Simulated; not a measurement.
A made-up structure of C3HS, doublet:

```
5
angstrom
C 0.7305 -1.5054 1.2281
C 0.3509 -0.5310 0.4946
C -0.0611 0.5002 -0.2884
S 1.3478 -3.1235 1.7187
H 0.4591 1.4469 -0.4150
```

It is relaxed with PBE-D4/def2-SVP and then PBE0-D4/def2-TZVP. Atoms count as bonded within 1.22 times the sum of their covalent radii (H–H: 0.88 Å). The end point is not checked to be a true minimum.

**Question.** Does its bonding change? (Judge from chemistry; the calculation decides.)

**Answer.** Computed: No: no bond forms or breaks.

Where it ends: The first stage lowers the energy by 1.19 eV in 10 steps. It ends as C₃HS ([CH][C][C][S]):
```tsv
atom	x (Å)	y (Å)	z (Å)
C1	0.8076	-1.6690	1.0726
C2	0.5222	-0.5350	0.4796
C3	0.1851	0.4934	-0.1152
S4	1.1664	-2.9960	1.7845
H5	0.1458	1.4938	-0.4834
```

Labels in which every atom is bracketed show which atoms are joined, not bond orders.

For scale, one of the runs: PBE0-D4/def2-TZVP relaxation, 136 basis functions, launched by `dft run in.yaml --threads 2 --pin off --events-out ev --progress --plain --max-ram 4352MiB`. Hardware: 2 CPU threads of an Arm Neoverse V1, shared host. Wall time about 73 s.
